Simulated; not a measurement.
`Cc1ccco1` + `[OH][AlH2]` → `C[O][AlH2]` + `c1ccoc1`  (substitution at a C–C bond)

Program: an electronic-structure code. Geometries: PBE0-D4/def2-TZVP. ΔE: electronic, gas phase. CCSD(T)/CBS adds triple-zeta CCSD(T) − MP2 to the extrapolated MP2 energy (def2 sets, frozen cores). This one scheme is used for every species. Functionals use def2-TZVPP.

`Cc1ccco1`:

Z-matrix (Å, degrees):
```
C
C 1 1.477
H 1 1.090 2 109.8
H 1 1.094 2 111.3 3 120.0
H 1 1.094 2 111.3 3 -120.0
C 2 1.356 1 133.5 3 0.1
O 2 1.356 1 116.9 3 -179.9
C 6 1.428 2 106.6 1 180.0
H 6 1.078 2 126.0 1 -0.0
C 7 1.354 2 107.5 1 180.0
H 8 1.078 6 127.6 2 180.0
H 10 1.077 7 116.1 2 -180.0
```

`[OH][AlH2]`:

```xyz
5

O     0.718    0.660    0.727
Al   -0.295   -0.088   -0.408
H     1.050    0.220    1.507
H    -0.734   -1.596   -0.194
H    -0.739    0.803   -1.631
```

`C[O][AlH2]`:

Z-matrix (Å, degrees):
```
C
O 1 1.397
H 1 1.098 2 112.6
H 1 1.095 2 110.1 3 120.6
H 1 1.095 2 110.1 3 -120.6
Al 2 1.686 1 134.1 3 0.5
H 6 1.585 2 118.7 1 -0.0
H 6 1.577 2 116.3 1 -180.0
```

`c1ccoc1`:

```xyz
9

C     0.110   -0.925    0.421
C     0.896   -0.137   -0.472
C     0.207    1.012   -0.660
O    -0.943    0.996    0.048
C    -0.989   -0.187    0.700
H     0.336   -1.908    0.803
H     1.846   -0.395   -0.914
H     0.392    1.899   -1.242
H    -1.856   -0.354    1.316
```

CCSD(T)/CBS gives +81.7 kJ/mol.

Q: Another level gave +79.4 kJ/mol. Which?
A. BHLYP-D4/def2-TZVPP
B. MP2/def2-TZVPP
C. HF/def2-TZVPP
D. r2SCANh/def2-TZVPP

A: D. r2SCANh 79.4, BHLYP-D4 74.6, HF/def2-TZVPP 68.5, MP2/def2-TZVPP 86.4 kJ/mol.

Q: What do rigid-rotor, harmonic-oscillator terms from PBE0-D4/def2-TZVP frequencies (298.15 K, 1 bar) make of the CCSD(T)/CBS value? (An estimate is asked.)

A: The calculation gave: ΔZPE = +2.4 kJ/mol, ΔH = +84.0 kJ/mol, ΔS = 4 J/(mol·K), ΔG = +82.9 kJ/mol.

Largest T1 diagnostic among the species: 0.013.

Leaving LDA and LC-ωPBE aside and taking each functional with its dispersion term where it has one, the values, not all of them listed here, spread over 10.6 kJ/mol, from BLYP-D4 to PBE-QIDH. LDA lies +5.8 kJ/mol from PBE without D4. From BLYP to BHLYP (50 % exact exchange), in def2-TZVPP and without D4, ΔE moves by +4.4 kJ/mol.

CCSD(T)/CBS has its own doubt, a few kJ/mol and more with outer-core shells, so smaller differences from it don't rank the levels.

Wall times of runs on species here (5 to 12 atoms): LC-wPBE/def2-TZVPP single point (3 runs), 0.86 to 3.6 s each on 2 to 4 threads; PBE0-D4/def2-TZVPP single point (4 runs), 0.7 to 6 s each on 2 to 4 threads; CCSD(T)/def2-TZVPP single point (4 runs), 2.9 s to 2.3 min each on 2 to 4 threads, plus one NVIDIA H100 GPU for one of the runs; PBE0-D4/def2-TZVP vibrational analysis (4 runs), 22 s to 4.6 min each on 2 to 4 threads, plus one NVIDIA H100 GPU for one of the runs. They ran on AMD EPYC 7R13 or Arm Neoverse V2 (where recorded). Some hosts and some GPUs were shared, and the program was a development build.
